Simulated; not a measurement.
Born–Oppenheimer molecular dynamics of BClFH (4 atoms, charge 0, multiplicity 1). It starts at the highest image of a converged band. Of that band: Neighbouring images differ by up to 2.0 eV, so the band resolves the path poorly. A vibrational analysis at the climbing image gives one clearly imaginary mode, 817i cm⁻¹: a first-order saddle point.

Level of theory: RKS PBE0-D4/def2-SVPD.

```json
{
  "ensemble": "NVE (velocity Verlet)",
  "time step": "0.5 fs",
  "steps asked": "200",
  "starting velocities drawn for": "300 K",
  "seed": "7536"
}
```

Frames 5 fs apart, positions in Å, forces in eV/Å.

Velocities at 10.0 fs (Å/ps):

```
B -7.16 0.89 4.80
H 22.47 -7.62 7.17
Cl 0.29 0.06 -0.73
F 2.34 -0.20 -1.75
```

```xyz
4
Properties=species:S:1:pos:R:3:forces:R:3 time_fs=10.0 energy_less_start_eV=-0.006 T=324
B -0.466 0.014 0.374 -0.83 -0.13 0.62
H 0.910 -0.111 0.918 -0.26 0.07 0.48
Cl 2.090 0.001 0.215 1.36 -0.02 -0.40
F -0.926 -0.004 -0.790 -0.27 0.07 -0.70
4
Properties=species:S:1:pos:R:3:forces:R:3 time_fs=15.0 energy_less_start_eV=-0.059 T=529
B -0.511 0.017 0.402 -0.77 -0.15 -0.13
H 0.986 -0.140 1.001 -0.04 0.14 -0.03
Cl 2.096 0.001 0.210 0.78 -0.07 -0.03
F -0.915 -0.004 -0.801 0.03 0.08 0.19
4
Properties=species:S:1:pos:R:3:forces:R:3 time_fs=20.0 energy_less_start_eV=-0.084 T=624
B -0.574 0.016 0.428 -0.63 -0.12 -0.70
H 1.056 -0.136 1.076 0.36 0.17 -0.51
Cl 2.107 0.001 0.205 0.15 -0.12 0.43
F -0.904 -0.004 -0.810 0.12 0.07 0.79
4
Properties=species:S:1:pos:R:3:forces:R:3 time_fs=25.0 energy_less_start_eV=-0.126 T=787
B -0.650 0.014 0.440 -0.50 -0.05 -0.43
H 1.177 -0.097 1.069 -0.63 -0.03 0.62
Cl 2.120 0.000 0.202 1.19 0.04 -0.59
F -0.892 -0.003 -0.811 -0.07 0.03 0.40
4
Properties=species:S:1:pos:R:3:forces:R:3 time_fs=30.0 energy_less_start_eV=-0.163 T=930
B -0.737 0.010 0.444 -0.11 -0.02 0.32
H 1.210 -0.056 1.145 0.34 0.05 -0.44
Cl 2.140 -0.001 0.197 0.00 -0.04 0.47
F -0.881 -0.001 -0.807 -0.23 0.01 -0.34
4
Properties=species:S:1:pos:R:3:forces:R:3 time_fs=35.0 energy_less_start_eV=-0.183 T=1008
B -0.827 0.005 0.453 -0.04 0.00 0.25
H 1.286 -0.008 1.157 0.01 0.00 -0.03
Cl 2.161 -0.002 0.193 0.25 0.00 0.09
F -0.873 0.001 -0.806 -0.23 0.00 -0.32
4
Properties=species:S:1:pos:R:3:forces:R:3 time_fs=40.0 energy_less_start_eV=-0.183 T=1009
B -0.918 0.001 0.466 0.04 0.01 -0.53
H 1.357 0.043 1.173 -0.21 0.01 0.28
Cl 2.184 -0.003 0.190 0.41 -0.01 -0.20
F -0.867 0.003 -0.809 -0.24 -0.01 0.45
4
Properties=species:S:1:pos:R:3:forces:R:3 time_fs=45.0 energy_less_start_eV=-0.170 T=957
B -1.007 -0.004 0.468 0.16 0.02 -0.82
H 1.399 0.092 1.226 0.49 -0.07 -0.61
Cl 2.209 -0.004 0.187 -0.35 0.06 0.68
F -0.865 0.005 -0.806 -0.30 -0.01 0.75
4
Properties=species:S:1:pos:R:3:forces:R:3 time_fs=50.0 energy_less_start_eV=-0.170 T=960
B -1.094 -0.007 0.454 0.09 0.01 -0.21
H 1.504 0.134 1.205 -0.58 0.11 0.86
Cl 2.233 -0.005 0.186 0.70 -0.11 -0.79
F -0.866 0.006 -0.795 -0.21 -0.01 0.13
4
Properties=species:S:1:pos:R:3:forces:R:3 time_fs=55.0 energy_less_start_eV=-0.163 T=931
B -1.179 -0.011 0.435 -0.05 0.00 0.47
H 1.545 0.185 1.284 0.58 -0.16 -0.86
Cl 2.260 -0.006 0.182 -0.49 0.16 0.92
F -0.870 0.008 -0.782 -0.04 0.00 -0.54
4
Properties=species:S:1:pos:R:3:forces:R:3 time_fs=60.0 energy_less_start_eV=-0.166 T=945
B -1.265 -0.015 0.425 -0.01 0.00 0.19
H 1.663 0.215 1.254 -0.52 0.19 0.94
Cl 2.285 -0.007 0.183 0.59 -0.19 -0.89
F -0.875 0.009 -0.775 -0.07 0.00 -0.24
4
Properties=species:S:1:pos:R:3:forces:R:3 time_fs=65.0 energy_less_start_eV=-0.165 T=939
B -1.350 -0.018 0.418 0.27 0.02 -0.55
H 1.728 0.266 1.331 0.41 -0.19 -0.76
Cl 2.312 -0.008 0.180 -0.35 0.19 0.81
F -0.880 0.011 -0.771 -0.33 -0.02 0.50
```

Of the whole run (100 fs, mean temperature of the second half 955 K): The conserved energy stayed within 0.057 meV per atom of its start (net change 0.032 meV per atom), so the integration is sound. The kinetic energy rose, since the run started high on the potential surface and went downhill. It ends in pieces (BF + ClH), so much of that is their flight and rotation, not heat. A run of 0.1 ps of so small a system gives no equilibrium averages. The orbitals stay closed-shell, which can raise the energy where a bond breaks towards radicals; this wasn't checked here.

Time of the run: 4.8 min on 1 thread of Arm Neoverse V2 (shared host), peak memory 0.12 GiB.
